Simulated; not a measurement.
# H (fcc type): how the settings move a single-point run

How sensitive is a single-point run of H (fcc type) to its settings? A reference run comes first, then one run with altered input.

Program: an electronic-structure code. Level of theory: reference: DFT, PBE, all-electron PAW with datasets made for the crystal, scalar-relativistic. These are calculated values, not measurements.

1 further run of the same task is left out (set aside as unsound or not needed).

**1. Starting point**

It takes space group Fm-3m (No. 225, cubic). The conventional cell has a = 2.253 Å, b = 2.253 Å, c = 2.253 Å, α = 90.00°, β = 90.00°, γ = 90.00°. H (site symmetry m-3m) has 12 H at 1.59 Å as nearest neighbours.

Structure file:

```xyz
1
Lattice="0.0000 1.1264 1.1264 1.1264 0.0000 1.1264 1.1264 1.1264 0.0000" Properties=species:S:1:pos:R:3 pbc="T T T"
H     0.0000    0.0000    0.0000
```

**2. Baseline**

Contents of input.yaml:

```yaml
crystal:
  lattice:
    - [0.0, 1.1264061985, 1.1264061985]
    - [1.1264061985, 0.0, 1.1264061985]
    - [1.1264061985, 1.1264061985, 0.0]
  atoms:
    - { symbol: H, position: [0.0, 0.0, 0.0] }
kpoints:
  mp_grid: { grid: [20, 20, 20] }
scf:
  occupations: { method: fermi_dirac, width: 0.05 }
hamiltonian:
  xc: pbe
  pseudopotentials: { kind: all_electron, datasets: crystal }
output:
  forces: true
  stress: true
  eigenvalues: true
  efg: { contact_densities: true }
```

Command:

```
> dft run input.yaml --threads 1 --pin off --max-ram 2048MiB --backend cpu --events-out ev --progress --plain --runs-dir out
```

Excerpt of the output:

```text
[...]
Basis set: ecut = 320 eV, 27 PW (Γ), exchange–correlation on 20×20×20 points (8 copies of the dense FFT grid, shifted against one another)
[...]
k-points: 256 of 8000
[...]
SCF iter   1: F=—  HF=-14.620596 eV  |F-HF|=—  |Δ(HF+E_count)|=         —  Δρ=5.54e-3  dr2=2.32e-4  ethr=2.07e-5  ⟨swp⟩=3.2  Hψ=8323  notcnv=0
preconditioner: auto → none  [metal: Δε(μ)=0.063 eV  Ē_g=46.019 eV  σ=0.050 eV  W_gap=0.31  n_scr=0 (ndim 8)  ℏωp=22.0 eV  f_vac=0.000  D(μ)=0.14/eV (n_scr^D=0)]
SCF iter   2: F=—  HF=-14.628617 eV  |F-HF|=—  |Δ(HF+E_count)|=   8.02e-3  Δρ=2.67e-3  dr2=5.48e-5  ethr=2.07e-5  ⟨swp⟩=1.6  Hψ=1423  notcnv=0
[...]
SCF iter   4: F=—  HF=-14.632599 eV  |F-HF|=—  |Δ(HF+E_count)|=   5.19e-6  Δρ=1.27e-4  dr2=1.38e-7  ethr=2.54e-7  ⟨swp⟩=1.6  Hψ=1424  notcnv=0
SCF iter   5: F=-14.632599 eV  HF=-14.632599 eV  |F-HF|=5.45e-10  |Δ(HF+E_count)|=   6.21e-7  Δρ=5.68e-6  dr2=2.81e-10  ethr=1.38e-8  ⟨swp⟩=1.6  Hψ=1423  notcnv=0
[...]
SCF converged after 5 iterations
Free energy (F): -14.632598 eV
[...]
E sigma→0 (E₀):  -14.632066 eV
[...]
Fermi energy:    4.113015 eV
[...]
  P = ⅓ Tr σ = 4.3582 GPa (43.582 kbar)
[...]
```

It took 1.9 s on 1 thread of Arm Neoverse V2, shared host; peak memory 0.25 GiB.

**3. Changing settings: occupations.method cold, occupations.width 0.025**

Edit input.yaml of step 2 so:

```diff
@@ -10,3 +10,3 @@
 scf:
-  occupations: { method: fermi_dirac, width: 0.05 }
+  occupations: { method: cold, width: 0.025 }
 hamiltonian:
```

Command:

```
> dft run input.yaml --threads 1 --pin off --max-ram 2048MiB --backend cpu --events-out ev --progress --plain --runs-dir out
```

Standard output:

```text
hamiltonian.pseudopotentials.datasets: crystal makes datasets for this crystal and solves the spheres of its atoms anew in each pass: cutoff 320.0 eV, the density's 1280.0 eV; for an error of 0.50 meV an atom under PBE, 0.5 meV for the cell; an energy difference from a run of another recipe may be off by several times the error for the cell, under r2SCAN by more, where some 0.1 meV an atom stays at smaller errors; H in spheres of 0.794 Å, 1 of its electrons in bands
Engine: dft
Pseudopotentials: kind: all_electron
Pseudopotential: H, paw, valence charge 1, recommended cutoff 320 eV (normal), Koelling and Harmon's equation, gaussian nucleus
Functional definition: PBE
  parameter kappa = 0.804
  parameter beta = 0.06672455060314922
  exchange = pbe_x(kappa = kappa, mu = beta*pi^2/3)
  correlation = pbe_c(beta = beta)
Crystal: 1 atoms, lattice volume = 2.858 Å³
Basis set: ecut = 320 eV, 27 PW (Γ), exchange–correlation on 20×20×20 points (8 copies of the dense FFT grid, shifted against one another)
Bands: 5, of which v1, the nominal top of the filled ones, is band 1 counted from 1 (0 counted from 0)
Symmetry: 48 space group operations
Space group: Fm-3m (ITA 225), of the structure as read, at distance tolerance 1.4e-5 Å
k-points: 256 of 8000
Non-local potential: H, projectors of the file, l = 0: 1, l = 1: 1
PAW form: soft (Blöchl's): semilocal exchange-correlation on the pseudo side does not see the compensation charge
PAW one-centre angular grid: H, 110 points (default); XC on its mesh's 2083 points in the sphere
Initial density: superposition of atomic densities (neutral atoms: chi_scale 0, normalization atom)
Initial wavefunctions: pseudopotential atomic-orbital guess
Functional: x = pbe(κ = 0.804, μ = 0.2195149727645171), c = pbe(β = 0.06672455060314922)
iter 1 solved again at ethr=2.10e-5 eV; its pass at ethr=1.00e-1 eV (dr2=2.10e-4 eV) is discarded
SCF iter   1: F=—  HF=-14.619939 eV  |F-HF|=—  |Δ(HF+E_count)|=         —  Δρ=5.57e-3  dr2=2.35e-4  ethr=2.10e-5  ⟨swp⟩=3.2  Hψ=8334  notcnv=0
preconditioner: auto → none  [insulator: Δε(μ)=0.063 eV  Ē_g=46.027 eV  σ=0.025 eV  W_gap=0.66  n_scr=0 (ndim 8)  ℏωp=22.0 eV  f_vac=0.000  D(μ)=0.40/eV (n_scr^D=8)  ε∞_Penn≈1.2]
SCF iter   2: F=—  HF=-14.627960 eV  |F-HF|=—  |Δ(HF+E_count)|=   8.02e-3  S|Δr|=    0.00e0  Δρ=2.68e-3  dr2=5.54e-5  ethr=2.10e-5  ⟨swp⟩=1.6  Hψ=1507  notcnv=0
iter 3 solved again at ethr=2.76e-7 eV; its pass at ethr=5.54e-6 eV (dr2=2.76e-6 eV) is discarded
SCF iter   3: F=—  HF=-14.631947 eV  |F-HF|=—  |Δ(HF+E_count)|=   3.99e-3  S|Δr|=    0.00e0  Δρ=5.44e-4  dr2=2.53e-6  ethr=2.76e-7  ⟨swp⟩=1.5  Hψ=6736  notcnv=0
SCF iter   4: F=—  HF=-14.631942 eV  |F-HF|=—  |Δ(HF+E_count)|=   4.79e-6  S|Δr|=    0.00e0  Δρ=1.27e-4  dr2=1.38e-7  ethr=2.53e-7  ⟨swp⟩=1.5  Hψ=1418  notcnv=0
SCF iter   5: F=-14.631942 eV  HF=-14.631942 eV  |F-HF|=5.49e-10  |Δ(HF+E_count)|=   6.20e-7  S|Δr|=    0.00e0  Δρ=5.72e-6  dr2=2.85e-10  ethr=1.38e-8  ⟨swp⟩=1.5  Hψ=1418  notcnv=0
74 of the run's printed levels, from 32.43 eV on, may lie off, as they stand: their residual norms reach 3.8 eV (residual_norms_ev in the JSON report holds each one's)
SCF 1 converged in 5 iterations: F = -14.631941 eV  dr2 = 2.85e-10
  Residual-converged pass: ⟨swp⟩=1.5  Hψ=1416  notcnv=0  max |occ|·‖R‖ = 1.4e-6 eV (tolerance 3.7e-6 eV)  dr2=2.86e-10  dr2_onsite=1.26e-9  max |Δocc| = 7.8e-11
SCF converged after 5 iterations
Stability not checked: this state was not tested for a lower state beside it, because cold or Methfessel-Paxton smearing, or corrected tetrahedra, fill the levels in a way that the test cannot read (fill_not_monotonic; see scf.lower_state_search)
Free energy (F): -14.631941 eV
Harris-Foulkes:  -14.631941 eV  (|F-HF|=5.49e-10)
Internal energy: -14.631926 eV  (E = F + TS)
E sigma→0 (E₀):  -14.631936 eV
Entropy (-TS):   -0.000015 eV (-0.015 meV/atom)
Past the cutoff: the bands carry plane waves up to 1.75 times it, of which those up to 1.5 times it add -0.000030 eV an atom, each by itself; the spheres take 0.000029 eV an atom off the energy for waves past 1.75 times it
By the cutoff:   a pressure is off by up to 0.006 GPa (1.2 times the spheres' own share and the shells' term, over an atom's volume, and 0.004 GPa: a bound that held against runs at twice the plane waves)
Past the cutoffs: a stress includes 0.0002 GPa for waves and charges beyond them, in addition to the slope of what the spheres take
In the spheres:  the bands' charges fall short by 1.9e-7 e at most (sound up to 1e-3)
Fermi energy:    4.096356 eV
--- Per-component energies (eV) ---
  The terms above E_closure are by the made datasets' own strengths, without shells solved beside the bands.
--- Forces (eV/Å), atoms counted from 1 ---
  atom   1  H      0.00000000     0.00000000    -0.00000000
  max |Σ_I F_I| component: 1.03e-33 eV/Å
--- Stress (GPa, compression-positive) ---
        4.359076      -0.000000       0.000000
       -0.000000       4.359076       0.000000
        0.000000      -0.000000       4.359076
  P = ⅓ Tr σ = 4.3591 GPa (43.591 kbar)
--- PAW observables at the nuclei: V_zz in 10²¹ V/m², potentials from the cell's mean, atoms counted from 1 ---
  atom   1  H  V_zz =    -0.000000   η = 0.0000   by run symmetry: forbidden
            electrostatic potential = -34.506249 V   contact ρ = 2.148982 e/Å³
--- Band table (eV; the first three rows and the last of 256) ---
  k-point 0: bands = ["-12.8350", "66.2499"]
  k-point 1: bands = ["-12.6191", "63.7915"]
  k-point 2: bands = ["-11.9717", "57.7388"]
  k-point 255: bands = ["14.2557", "27.7213"]
```

Run time: 1.9 s. Hardware: 1 thread of Arm Neoverse V2, shared host; peak memory 0.26 GiB.

Changing the smearing hardly moves the energy: +0.1 meV/atom.

**4. All runs together**

| run | ending | energy change | pressure (GPa) | gap (eV) | force (eV/Å) | cycles | time |
| --- | --- | --- | --- | --- | --- | --- | --- |
| reference | converged | 0 | 4.4 | 0.00 | 0.00 | 5 | 1.9 s |
| 1: occupations.method cold, occupations.width 0.025 | converged | +0.1 meV/atom (σ→0) | 4.4 | 0.00 | 0.00 | 5 | 1.9 s |

Residual by cycle in the longest SCF loop of each run; runs are numbered as in the table. The quantity is the density residual dr2, in eV.

| cycle | reference | run 1 |
| --- | --- | --- |
| 1 | 2.3e-4 | 2.3e-4 |
| 2 | 5.5e-5 | 5.5e-5 |
| 3 | 2.5e-6 | 2.5e-6 |
| 4 | 1.4e-7 | 1.4e-7 |
| 5 | 2.8e-10 | 2.8e-10 |

Changing the smearing leaves the energy as it was (+0.1 meV/atom).
